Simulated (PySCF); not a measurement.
Gas-phase reaction: AlH3 + C2H4O (ethylene oxide) = Al(CH3)2OH

Computed with PySCF and rigid-rotor harmonic-oscillator thermochemistry at 1 bar. † marks an energy on the PBE0/def2-TZVP geometry and frequencies; other levels use their own. MP2 freezes the core. 6-31G* has spherical d functions here. All species are closed-shell singlets. B3LYP is the form with VWN-RPA correlation. Methyl groups turn as free rotors in Al(CH3)2OH. AlH3, Al(CH3)2OH: computed as isolated molecules; such fragments, hydroxides, amides, oligomers or adducts are transient or little studied in the gas. MP2 isn't extrapolated to the basis-set limit; its ΔH°(298 K) is -429.8 kJ in def2-SVP and -459.6 kJ in def2-TZVPP. The harmonic model lacks anharmonicity and excited electronic states, which grow with temperature; levels with a mode under 35 cm⁻¹ are left out.

ΔH° and ΔS° at 298 K: B3LYP/6-31G* -390 kJ, -106 J/K; HF/def2-TZVP† -409 kJ, -104 J/K; MP2/def2-SVP† -430 kJ, -104 J/K; MP2/def2-TZVPP† -460 kJ, -104 J/K; PBE/def2-SVP -405 kJ, -104 J/K.

Q: With the heat capacities included, give log10 K (1 bar) at 600, 800, 1400, 1600, 2000 K from B3LYP/6-31G*, HF/def2-TZVP†, MP2/def2-SVP†, MP2/def2-TZVPP†, PBE/def2-SVP.

A: 
```
T (K)  B3LYP/6-31G*  HF/def2-TZVP†  MP2/def2-SVP†  MP2/def2-TZVPP†  PBE/def2-SVP
-----  ------------  -------------  -------------  ---------------  ------------
600            28.6           30.3           32.1             34.7          30.0
800            20.2           21.5           22.9             24.8          21.3
1400            9.4           10.2           11.0             12.1          10.1
1600            7.6            8.3            9.0             10.0           8.2
2000            5.1            5.7            6.3              7.1           5.6
```
